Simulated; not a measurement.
Rock-salt PbTe: smallest direct gap on the k points sampled by level of theory

No measured value is used here.

| level (code) | value (eV) | cell (Å³/atom) |
|---|---|---|
| LDA | [?] | 33.73 |
| PBE | 0.73 | 33.73 |
| PBE-D4 | 0.74 | 33.81 |
| PBEsol-D3(BJ) | [?] | 32.00 |
| rVV10 | 0.77 | 35.89 |
| r²SCAN | 1.02 | 33.73 |
| r²SCAN+rVV10 | 1.01 | 34.17 |
| PBE0 | [?] | 33.73 |
| r²SCANh | [?] | 34.71 |
| Hartree–Fock | 5.26 | 33.73 |
| G0W0@LDA | 1.04 | 33.73 |
| G0W0@PBE | 1.07 | 33.73 |

Question: What belongs in the gaps?

Answer: 
- LDA, value (eV): 0.65
- PBEsol-D3(BJ), value (eV): 0.54
- PBE0, value (eV): 1.65
- r²SCANh, value (eV): 1.41

Computed values are for a static lattice. Levels without +SOC have no spin–orbit coupling; where heavier elements are present it shifts gaps, mostly down, and can invert bands.  G0W0@LDA, G0W0@PBE: filled d or f shells below the valence bands can shift G0W0 gaps through exchange with them, which wasn't tested here. Values are at the measured cell; PBE-D4 at the level's own relaxed cell; PBEsol-D3(BJ) at the level's own equilibrium cell; rVV10 at the level's own equilibrium cell; r²SCAN+rVV10 at the level's own equilibrium cell; r²SCANh at the level's own equilibrium cell. Cutoffs and k meshes differ between the levels. The program's density-functional and Hartree–Fock values are scalar-relativistic unless marked +SOC, with PAW data made under PBE.
